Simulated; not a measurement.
Input file:

```yaml
crystal:
  periodic: [false, false, false]
  atoms:
    - {symbol: Cl, position_ang: [-0.786901, 0.000000, 0.000000]}
    - {symbol: H, position_ang: [0.783099, 0.000000, 0.000000]}
    - {symbol: C, position_ang: [1.873099, 0.000000, 0.000000]}
    - {symbol: H, position_ang: [2.287567, 0.000000, 0.996161]}
    - {symbol: H, position_ang: [2.287567, 0.000000, -0.996161]}
basis:
  gaussian: {orbitals: cc-pVDZ}
magnetization: {spin_polarized: false, initial_magnetization: 2}
correlation: {method: afqmc, electrons: outside_noble_gas}
accuracy: high
scf: {lower_state_search: full}
```

```sh
$ dft run in.yaml --threads 1 --pin off --events-out ev --progress --plain --max-ram 2393MiB
```

How does this run end?

Refused. The input was made wrong on purpose (a method name that the input doesn't accept), so the run isn't a sound calculation of what was asked.
```
Error: YAML parse error: error: line 12 column 23: unknown variant `afqmc`, expected one of mp2, rpa, ccsd, ccsd_t, bccd, bccd_t, ccsdt, ccsdt_q, ccsdt_q_b, ccsdtq, fci, sc_nevpt2, fic_nevpt4_sd, fic_mrcisd_q, fic_mrcisd_q_relaxed
  --> <input>:12:23
   |
10 |   gaussian: {orbitals: cc-pVDZ}
11 | magnetization: {spin_polarized: false, initial_magnetization: 2}
12 | correlation: {method: afqmc, electrons: outside_noble_gas}
   |                       ^ unknown variant `afqmc`, expected one of mp2, rpa, ccsd, ccsd_t, bccd, bccd_t, ccsdt, ccsdt_q, ccsdt_q_b, ccsdtq, fci, sc_nevpt2, fic_nevpt4_sd, fic_mrcisd_q, fic_mrcisd_q_relaxed
13 | accuracy: high
14 | scf: {lower_state_search: full}
   |
```

Time and hardware: the CCSD(T)/cc-pVDZ run behind this (5 atoms in its input) lasted 0.03 s of wall time on one thread of Arm Neoverse V2. The host was shared, so the time is rough. The program was a development build.
